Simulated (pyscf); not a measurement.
Single points on ωB97X-D3(BJ)/def2-SVP structures (PySCF, gas phase).

Q: What is the homolytic dissociation enthalpy (298 K, ωB97M-D3(BJ)/def2-TZVP) of the Al–N bond of H₃C–N(CH₃)–Al(NH₂)–N(CH₃)–CH₃, to [H₃C–N(CH₃)–Al–N(CH₃)–CH₃]• + NH₂•?

A: Al–N to [H₃C–N(CH₃)–Al–N(CH₃)–CH₃]• + NH₂•: 4.76 eV. The 7 functionals that were run give +4.35 (r²SCAN) to +4.76 eV (ωB97M-D3(BJ)/def2-TZVP). The radicals are drawn with the spin at the cut bond; how far it spreads was not checked. Other isomers of [H₃C–N(CH₃)–Al–N(CH₃)–CH₃]• were not searched in full and may lie lower.
